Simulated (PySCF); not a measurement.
Ligand series Mo(CO)5L. Gas-phase values, no solvent. One relaxed conformer stands for each flexible species; it need not be the lowest. Multiplicities are imposed; where one is given, others were not computed. In the def2 sets, heavy atoms carry core potentials. Quantity: electronic binding energy of the ligand (relaxed singlet parts, no counterpoise or zero-point term). Level 1: PBE-D3(BJ)/def2-TZVP // BP86-D3(BJ)/def2-SVP (PySCF). Level 2: B3LYP-D3(BJ)/def2-TZVP // BP86-D3(BJ)/def2-SVP (PySCF). B3LYP has the VWN-RPA correlation part, as in Gaussian.

| case | level 1 (kcal/mol) | level 2 (kcal/mol) |
|---|---|---|
| H2O: [Mo(CO)5(H2O)] | 21.2 | 20.6 |
| O(CH3)2: [Mo(CO)5(O(CH3)2)] | 23.1 | 24.4 |
| H2S: [Mo(CO)5(H2S)] | 26.3 | 25.2 |
| C2H4: [Mo(CO)5(C2H4)] | 29.4 | 25.2 |
| NH3: [Mo(CO)5(NH3)] | 32.5 | withheld |
| CNCH3: [Mo(CO)5(CNCH3)] | 47.1 | 44.3 |
| CS: [Mo(CO)5(CS)] | 61.1 | 58.5 |

Q: Fit level 2 = a + b·x to the 6 complete rows by least squares, with x = level 1 in kcal/mol. Give a, b and the rms residual, and predict the withheld value.

A: Means of the 6 rows: x̄ = 34.7, ȳ = 33.033 kcal/mol. Σ(x − x̄)² = 1266.2 and Σ(x − x̄)(y − ȳ) = 1187.3, so b = 0.938 and a = ȳ − b·x̄ = 0.48 kcal/mol. The rms residual is 1.52 kcal/mol. At x = 32.5 the line gives 31.0 kcal/mol. The run for NH3: [Mo(CO)5(NH3)] gave 31.6 kcal/mol, so the line is off by 0.6 kcal/mol, within twice the rms residual.

Codes: PySCF.
